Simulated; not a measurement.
Reaction (substitution at a C–S bond): `FC1(S)CO1` + HCl → `FC1(Cl)CO1` + H₂S

Isolated molecules relaxed with PBE0-D4/def2-TZVP; ΔE leaves out vibrations. CCSD(T)/CBS adds triple-zeta CCSD(T) − MP2 to the extrapolated MP2 energy (def2 sets, frozen cores). This one scheme is used for every species. Functionals use def2-TZVPP. One conformer a species, not always the lowest.

| species | PBE-QIDH energy (Eh) |
| --- | --- |
| `FC1(S)CO1` | -650.81786 |
| HCl | -460.58322 |
| `FC1(Cl)CO1` | -712.21885 |
| H₂S | -399.17744 |

Q: Work out ΔE.

A: ΔE = (-712.21885) + (-399.17744) − (-650.81786) − (-460.58322) = 0.00479 Eh = +0.13 eV. CCSD(T)/CBS gives +0.14 eV.

Largest T1 diagnostic among the species: 0.012.

In def2-TZVPP, CCSD(T) changes the Hartree–Fock value by +0.04 eV (the triples alone add +0.00 eV) and MP2 changes it by +0.05 eV. Leaving LDA and LC-ωPBE aside and taking each functional with its dispersion term where it has one, the values, not all of them listed here, spread over 0.02 eV, from B97M-V to PBE-QIDH.

Wall-clock times of runs on species here (2 to 8 atoms): PBE0-D4/def2-TZVPP single point (4 runs), 0.2 to 3.4 s each; PBE0-D4/def2-TZVP vibrational analysis (4 runs), 1.5 s to 2.3 min each. They ran on 2 threads of Arm Neoverse V1 or Arm Neoverse V2 (where recorded). Some hosts were shared, so the times are rough. The program was a development build.
